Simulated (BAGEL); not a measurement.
# One shape, several levels: C2H2 (acetylene)

Wanted: a comparison of 4 runs (B3LYP/6-31G*, B3LYP/def2-TZVPPD, PBE0/def2-TZVPPD, RI-MP2/def2-TZVPPD) of C2H2 (acetylene). 

Program for the calculation: BAGEL 1.2.2.

2 further runs of the same task are left out: 2 set aside as unsound or not needed.

## (1) Starting point

The species is C2H2 (4 atoms), meant as a singlet with charge 0. As SMILES, `C#C`. The coordinates come from a PBE0-D4/def2-TZVP relaxation.

Bond lengths: C1–C2 1.197 Å, C1–H3 1.065 Å, C2–H4 1.065 Å. Angles: C1–C2–H4 180.0°, C2–C1–H3 180.0°.

## (2) The energy at B3LYP/6-31G(d) (density fitting with qzvpp-jkfit, spherical functions) (run 1)

calc.json

```json
{ "bagel" : [

{
  "title" : "molecule",
  "basis" : "6-31gs.json",
  "df_basis" : "qzvpp-jkfit",
  "angstrom" : true,
  "geometry" : [
    { "atom" : "C", "xyz" : [    0.155500,   -0.542100,    0.200400 ] },
    { "atom" : "C", "xyz" : [   -0.155500,    0.542100,   -0.200400 ] },
    { "atom" : "H", "xyz" : [    0.432200,   -1.506500,    0.556900 ] },
    { "atom" : "H", "xyz" : [   -0.432200,    1.506500,   -0.556900 ] }
  ]
},
{
  "title" : "ks",
  "xc_func" : "b3lyp"
},
{
  "title" : "print",
  "file" : "orbitals.molden",
  "orbitals" : true
}

]}
```

The basis set 6-31G* is read from a file made from the Basis Set Exchange's data (not shown).

The run is started by

```
$ BAGEL_NUM_THREADS=1 BAGEL calc.json > calc.out
```

Standard output:

```text
* using 1 threads per process

  ===============================================================
  ===============================================================

  *** Geometry ***

  { "atom" : "C", "xyz" : [      0.293852,     -1.024421,      0.378701 ] },
  { "atom" : "C", "xyz" : [     -0.293852,      1.024421,     -0.378701 ] },
  { "atom" : "H", "xyz" : [      0.816740,     -2.846872,      1.052388 ] },
  { "atom" : "H", "xyz" : [     -0.816740,      2.846872,     -1.052388 ] },

  Number of auxiliary basis functions:      186

  Since a DF basis is specified, we compute 2- and 3-index integrals:
    o Being stored without compression. Storage requirement is 0.002 GB

  Number of basis functions:       32
  Number of electrons      :       14

    * METHOD: MOLECULE                             0.02

  *** Kohn-Sham DFT ***

    * Removing 4974 points whose weight is below 1.00e-10
    * Grid points: 54650

  === Nuclear Repulsion ===
    24.8454048114

       - DIIS with orbital gradients will be used.

  === KS iteration (b3lyp / 6-31gs.json) ===
      0        -66.57054203          0.21940603           0.05
      1        -69.80271946          0.14773230           0.04
      2        -74.59201848          0.17714524           0.04
      3        -76.75921284          0.08440005           0.04
      4        -77.24846924          0.03548173           0.04
      5        -77.32301298          0.00256899           0.04
      6        -77.32359173          0.00114479           0.04
      7        -77.32368221          0.00002281           0.04
      8        -77.32368223          0.00000156           0.04
      9        -77.32368223          0.00000003           0.04
     10        -77.32368223          0.00000001           0.04
    * SCF iteration converged.

    * Permanent dipole moment:
           (   -0.000000,     0.000000,    -0.000000) a.u.

    * METHOD: KS                                   0.53

    * METHOD: PRINT                                0.00

  ===============================================================
```

It took 0.72 s on 1 thread of Arm Neoverse V2, shared host.

## (3) A single-point energy at B3LYP/def2-TZVPPD (density fitting with qzvpp-jkfit) (run 2)

input.json

```json
{ "bagel" : [

{
  "title" : "molecule",
  "basis" : "def2-tzvppd.json",
  "df_basis" : "qzvpp-jkfit",
  "angstrom" : true,
  "geometry" : [
    { "atom" : "C", "xyz" : [    0.155500,   -0.542100,    0.200400 ] },
    { "atom" : "C", "xyz" : [   -0.155500,    0.542100,   -0.200400 ] },
    { "atom" : "H", "xyz" : [    0.432200,   -1.506500,    0.556900 ] },
    { "atom" : "H", "xyz" : [   -0.432200,    1.506500,   -0.556900 ] }
  ]
},
{
  "title" : "ks",
  "xc_func" : "b3lyp"
},
{
  "title" : "print",
  "file" : "orbitals.molden",
  "orbitals" : true
}

]}
```

The basis set def2-TZVPPD is read from a file made from the Basis Set Exchange's data (not shown).

The run is started by

```
$ BAGEL_NUM_THREADS=1 BAGEL input.json > input.out
```

Standard output:

```text
* using 1 threads per process

  ===============================================================
  ===============================================================

  *** Geometry ***

  { "atom" : "C", "xyz" : [      0.293852,     -1.024421,      0.378701 ] },
  { "atom" : "C", "xyz" : [     -0.293852,      1.024421,     -0.378701 ] },
  { "atom" : "H", "xyz" : [      0.816740,     -2.846872,      1.052388 ] },
  { "atom" : "H", "xyz" : [     -0.816740,      2.846872,     -1.052388 ] },

  Number of auxiliary basis functions:      186

  Since a DF basis is specified, we compute 2- and 3-index integrals:
    o Being stored without compression. Storage requirement is 0.017 GB

  Number of basis functions:      108
  Number of electrons      :       14

    * METHOD: MOLECULE                             0.05

  *** Kohn-Sham DFT ***

    * Removing 4974 points whose weight is below 1.00e-10
    * Grid points: 54650

  === Nuclear Repulsion ===
    24.8454048114

       - DIIS with orbital gradients will be used.

  === KS iteration (b3lyp / def2-tzvppd.json) ===
      0        -62.53909220          0.13526804           0.14
      1        -66.62540818          0.09609358           0.14
      2        -73.07822471          0.10605842           0.14
      3        -76.68464769          0.04900844           0.14
      4        -77.10024176          0.03301531           0.14
      5        -77.34337778          0.00932991           0.14
      6        -77.36396763          0.00282803           0.14
      7        -77.36577236          0.00008417           0.14
      8        -77.36577390          0.00000891           0.14
      9        -77.36577392          0.00000017           0.14
     10        -77.36577392          0.00000001           0.14
     11        -77.36577392          0.00000000           0.15
    * SCF iteration converged.

    * Permanent dipole moment:
           (   -0.000000,     0.000000,    -0.000000) a.u.

    * METHOD: KS                                   1.93

    * METHOD: PRINT                                0.02

  ===============================================================
```

It took 2.1 s on 1 thread of Arm Neoverse V2, shared host; peak memory 0.28 GiB.

## (4) The energy at PBE0/def2-TZVPPD (density fitting with qzvpp-jkfit) (run 3)

input.json

```json
{ "bagel" : [

{
  "title" : "molecule",
  "basis" : "def2-tzvppd.json",
  "df_basis" : "qzvpp-jkfit",
  "angstrom" : true,
  "geometry" : [
    { "atom" : "C", "xyz" : [       0.155500,      -0.542100,       0.200400 ] },
    { "atom" : "C", "xyz" : [      -0.155500,       0.542100,      -0.200400 ] },
    { "atom" : "H", "xyz" : [       0.432200,      -1.506500,       0.556900 ] },
    { "atom" : "H", "xyz" : [      -0.432200,       1.506500,      -0.556900 ] }
  ]
},

{
  "title" : "ks",
  "xc_func" : "pbe0"
},

{
  "title" : "print",
  "file" : "orbitals.molden",
  "orbitals" : true
}

]}
```

The basis set def2-TZVPPD is read from a file made from the Basis Set Exchange's data (not shown).

The run is started by

```
$ BAGEL_NUM_THREADS=1 BAGEL input.json > input.out
```

Standard output:

```text
* using 1 threads per process

  ===============================================================
  ===============================================================

  *** Geometry ***

  { "atom" : "C", "xyz" : [      0.293852,     -1.024421,      0.378701 ] },
  { "atom" : "C", "xyz" : [     -0.293852,      1.024421,     -0.378701 ] },
  { "atom" : "H", "xyz" : [      0.816740,     -2.846872,      1.052388 ] },
  { "atom" : "H", "xyz" : [     -0.816740,      2.846872,     -1.052388 ] },

  Number of auxiliary basis functions:      186

  Since a DF basis is specified, we compute 2- and 3-index integrals:
    o Being stored without compression. Storage requirement is 0.017 GB

  Number of basis functions:      108
  Number of electrons      :       14

    * METHOD: MOLECULE                             0.05

  *** Kohn-Sham DFT ***

    * Removing 4974 points whose weight is below 1.00e-10
    * Grid points: 54650

  === Nuclear Repulsion ===
    24.8454048114

       - DIIS with orbital gradients will be used.

  === KS iteration (pbe0 / def2-tzvppd.json) ===
      0        -62.39130073          0.13481667           0.14
      1        -66.42888525          0.09711219           0.14
      2        -73.32318629          0.10107449           0.14
      3        -76.69695022          0.04454914           0.14
      4        -77.06299681          0.02818271           0.14
      5        -77.24778801          0.00589161           0.14
      6        -77.25642515          0.00183631           0.14
      7        -77.25719681          0.00005312           0.14
      8        -77.25719742          0.00000635           0.14
      9        -77.25719743          0.00000037           0.14
     10        -77.25719743          0.00000002           0.14
     11        -77.25719743          0.00000000           0.14
    * SCF iteration converged.

    * Permanent dipole moment:
           (   -0.000000,     0.000000,    -0.000000) a.u.

    * METHOD: KS                                   1.89

    * METHOD: PRINT                                0.02

  ===============================================================
```

Run time: 2.1 s. Hardware: 1 thread of Arm Neoverse V2, shared host; peak memory 0.28 GiB.

## (5) A single-point energy at RI-MP2/def2-TZVPPD (density fitting with qzvpp-jkfit) (run 4)

mp2.json

```json
{ "bagel": [

{
  "title": "molecule",
  "basis": "def2-tzvppd.json",
  "df_basis": "qzvpp-jkfit",
  "angstrom": true,
  "geometry": [
    { "atom": "C", "xyz": [    0.155500,   -0.542100,    0.200400 ] },
    { "atom": "C", "xyz": [   -0.155500,    0.542100,   -0.200400 ] },
    { "atom": "H", "xyz": [    0.432200,   -1.506500,    0.556900 ] },
    { "atom": "H", "xyz": [   -0.432200,    1.506500,   -0.556900 ] }
  ]
},
{ "title": "hf" },
{ "title": "mp2", "ncore": 2 }

]}
```

The basis set def2-TZVPPD is read from a file made from the Basis Set Exchange's data (not shown).

The run is started by

```
$ BAGEL_NUM_THREADS=1 BAGEL mp2.json > mp2.out
```

Standard output:

```text
* using 1 threads per process

  ===============================================================
  ===============================================================

  *** Geometry ***

  { "atom" : "C", "xyz" : [      0.293852,     -1.024421,      0.378701 ] },
  { "atom" : "C", "xyz" : [     -0.293852,      1.024421,     -0.378701 ] },
  { "atom" : "H", "xyz" : [      0.816740,     -2.846872,      1.052388 ] },
  { "atom" : "H", "xyz" : [     -0.816740,      2.846872,     -1.052388 ] },

  Number of auxiliary basis functions:      186

  Since a DF basis is specified, we compute 2- and 3-index integrals:
    o Being stored without compression. Storage requirement is 0.017 GB

  Number of basis functions:      108
  Number of electrons      :       14

    * METHOD: MOLECULE                             0.05

  *** RHF ***

  === Nuclear Repulsion ===
    24.8454048114

      * DIIS with orbital gradients will be used.

  === RHF iteration (def2-tzvppd.json) ===
      0        -76.74535644          0.02070327           0.01
      1        -76.83868904          0.00778186           0.01
      2        -76.85183470          0.00141055           0.01
      3        -76.85240091          0.00009090           0.01
      4        -76.85240383          0.00001152           0.01
      5        -76.85240389          0.00000194           0.01
      6        -76.85240389          0.00000031           0.01
      7        -76.85240389          0.00000005           0.01
      8        -76.85240389          0.00000001           0.01
    * SCF iteration converged.

    * Permanent dipole moment:
           (   -0.000000,    -0.000000,    -0.000000) a.u.

    * METHOD: HF                                   0.15

  *** RHF ***

  === Nuclear Repulsion ===
    24.8454048114

      * DIIS with orbital gradients will be used.

  === RHF iteration (def2-tzvppd.json) ===
      0        -76.85240389          0.00000000           0.01
    * SCF iteration converged.

    * Permanent dipole moment:
           (    0.000000,    -0.000000,     0.000000) a.u.

  === DF-MP2 calculation ===

    * freezing 2 orbitals
    * 3-index integral transformation done
    * assembly done

      MP2 correlation energy:   -0.3089355037      0.01

      MP2 total energy:        -77.1613393935

    * METHOD: MP2                                  0.04

  ===============================================================
```

Wall time 0.4 s (1 thread of Arm Neoverse V2, shared host).

## (6) Overview of the runs

| run | level | frozen core orbitals | energy (Eh) | dipole moment (D) | HOMO energy (eV) | LUMO energy (eV) | wall time |
| --- | --- | --- | --- | --- | --- | --- | --- |
| 1 | B3LYP/6-31G* (density fitting with qzvpp-jkfit, spherical functions) | – | -77.323682 | 0.00 | -7.70 | 1.49 | 0.72 s |
| 2 | B3LYP/def2-TZVPPD (density fitting with qzvpp-jkfit) | – | -77.365774 | 0.00 | -8.19 | 0.44 | 2.1 s |
| 3 | PBE0/def2-TZVPPD (density fitting with qzvpp-jkfit) | – | -77.257197 | 0.00 | -8.44 | 0.72 | 2.1 s |
| 4 | RI-MP2/def2-TZVPPD (density fitting with qzvpp-jkfit) | 2 | -77.161339 | – | – | – | 0.4 s |

## (7) Results

```
                                          quantity         value
                               run 4: total energy  -77.16134 Eh
run 4: correlation energy (2 core orbitals frozen)    -308.9 mEh
```

What this shows: Over runs 1, 2, 3 the HOMO–LUMO gap runs from 8.63 eV (B3LYP/def2-TZVPPD) to 9.19 eV (B3LYP/6-31G*). Totals of different functionals can't be ranked against each other. All runs together took 5.4 s, the longest 2.1 s.
